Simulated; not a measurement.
Program: an electronic-structure code.

Input:

```yaml
crystal:
  periodic: [false, false, false]
  atoms:
    - { symbol: Si, position_ang: [-0.287463, 0.354898, -0.20126] }
    - { symbol: H, position_ang: [-0.47586, 0.273641, 1.273615] }
    - { symbol: H, position_ang: [1.1548, 0.212502, -0.548816] }
    - { symbol: H, position_ang: [-0.819648, 1.648252, -0.717776] }
    - { symbol: Cl, position_ang: [-1.359856, -1.204783, -1.101494] }
    - { symbol: P, position_ang: [1.487822, -3.094556, 1.431771] }
    - { symbol: H, position_ang: [0.19672, -3.111064, 0.802932] }
    - { symbol: H, position_ang: [2.089347, -2.400452, 0.326019] }
    - { symbol: H, position_ang: [1.207338, -1.870239, 2.133306] }
basis:
  gaussian: { orbitals: "6-31G*" }
hamiltonian:
  xc: blyp
  dispersion: d4
neb:
  order_check: false
  images: 7
  f_tol: 0.03
  max_iterations: 6
  final_atoms:
    - { symbol: Si, position_ang: [0.30440729, -0.45912117, -0.64937495] }
    - { symbol: H, position_ang: [-0.32836001, -0.08791758, 2.93932774] }
    - { symbol: H, position_ang: [1.29520263, 0.3156493, -1.45408097] }
    - { symbol: H, position_ang: [-0.40451824, 0.45272891, 0.29529932] }
    - { symbol: Cl, position_ang: [-1.1345408, -1.21919797, -1.98570217] }
    - { symbol: P, position_ang: [1.41485382, -2.04668725, 0.55178835] }
    - { symbol: H, position_ang: [0.23165182, -2.76716875, 0.92846925] }
    - { symbol: H, position_ang: [1.67716261, -2.88331362, -0.58592146] }
    - { symbol: H, position_ang: [0.13734088, -0.49677288, 3.35849189] }
  initial_path:
    images:
      - { positions_ang: [[-0.287463, 0.354898, -0.20126], [-0.47586, 0.273641, 1.273615], [1.1548, 0.212502, -0.548816], [-0.819648, 1.648252, -0.717776], [-1.359856, -1.204783, -1.101494], [1.487822, -3.094556, 1.431771], [0.19672, -3.111064, 0.802932], [2.089347, -2.400452, 0.326019], [1.207338, -1.870239, 2.133306]] }
      - { positions_ang: [[-0.21607552, 0.26608774, -0.15072606], [-0.35370457, 0.20603268, 1.40791445], [1.20882473, 0.15866382, -0.53572871], [-0.78778757, 1.53390807, -0.65885232], [-1.27308304, -1.3382617, -1.00033117], [1.3470633, -2.86212822, 1.26873718], [0.15462486, -3.13657676, 0.71276112], [2.11171123, -2.39930707, 0.28321428], [1.00162658, -1.62021957, 2.07130822]] }
      - { positions_ang: [[-0.14468803, 0.17727749, -0.10019211], [-0.23154914, 0.13842437, 1.5422139], [1.26284946, 0.10482564, -0.52264142], [-0.75592715, 1.41956414, -0.59992863], [-1.18631008, -1.4717404, -0.89916835], [1.20630461, -2.62970045, 1.10570337], [0.11252971, -3.16208952, 0.62259025], [2.13407546, -2.39816213, 0.24040957], [0.79591517, -1.37020014, 2.00931044]] }
      - { positions_ang: [[-0.07330055, 0.08846723, -0.04965817], [-0.10939371, 0.07081605, 1.67651335], [1.31687418, 0.05098746, -0.50955413], [-0.72406672, 1.30522021, -0.54100495], [-1.09953713, -1.60521909, -0.79800552], [1.06554591, -2.39727267, 0.94266955], [0.07043457, -3.18760228, 0.53241937], [2.15643968, -2.3970172, 0.19760485], [0.59020375, -1.12018072, 1.94731265]] }
      - { positions_ang: [[-0.00191306, -0.00034302, 0.00087577], [0.01276173, 0.00320774, 1.8108128], [1.37089891, -0.00285072, -0.49646684], [-0.69220629, 1.19087629, -0.48208127], [-1.01276417, -1.73869779, -0.6968427], [0.92478722, -2.16484489, 0.77963574], [0.02833942, -3.21311504, 0.4422485], [2.17880391, -2.39587226, 0.15480013], [0.38449233, -0.87016129, 1.88531487]] }
      - { positions_ang: [[0.07466703, -0.11503756, -0.16168691], [-0.07251871, -0.01957359, 2.09294153], [1.35197484, 0.07677428, -0.73587038], [-0.62028428, 1.00633944, -0.28773612], [-1.04320833, -1.60882284, -1.01905757], [1.04730387, -2.13530548, 0.72267389], [0.07916752, -3.10162847, 0.56380369], [2.05339359, -2.5177326, -0.03038027], [0.32270447, -0.77681419, 2.25360913]] }
      - { positions_ang: [[0.15124712, -0.22973209, -0.32424959], [-0.15779914, -0.04235492, 2.37507027], [1.33305077, 0.15639929, -0.97527391], [-0.54836227, 0.8218026, -0.09339097], [-1.07365249, -1.47894788, -1.34127243], [1.16982052, -2.10576607, 0.66571204], [0.12999562, -2.99014189, 0.68535888], [1.92798326, -2.63959294, -0.21556067], [0.26091661, -0.68346708, 2.62190338]] }
      - { positions_ang: [[0.2278272, -0.34442663, -0.48681227], [-0.24307958, -0.06513625, 2.657199], [1.3141267, 0.23602429, -1.21467744], [-0.47644025, 0.63726576, 0.10095417], [-1.10409665, -1.34907292, -1.6634873], [1.29233717, -2.07622666, 0.6087502], [0.18082372, -2.87865532, 0.80691406], [1.80257293, -2.76145328, -0.40074106], [0.19912874, -0.59011998, 2.99019763]] }
      - { positions_ang: [[0.30440729, -0.45912117, -0.64937495], [-0.32836001, -0.08791758, 2.93932774], [1.29520263, 0.3156493, -1.45408097], [-0.40451824, 0.45272891, 0.29529932], [-1.1345408, -1.21919797, -1.98570217], [1.41485382, -2.04668725, 0.55178835], [0.23165182, -2.76716875, 0.92846925], [1.67716261, -2.88331362, -0.58592146], [0.13734088, -0.49677288, 3.35849189]] }
  spring: -5.0
```

Launched with:

```bash
$ dft run input.yaml --threads 2 --pin off --max-ram 3072MiB --backend cpu --events-out ev --progress --plain --runs-dir out
```

Task: What happens when this is run?

Result: The program refused the input.

```
Error: invalid value for `neb.spring`: must be finite and > 0; got -5 eV/Å²
```

Time and hardware: a run of the BLYP-D4/6-31G* path search behind this (9 atoms in its input) lasted 0.03 s of wall time on 2 threads of Arm Neoverse V2. The host was shared, so the time is rough. The program was a development build.
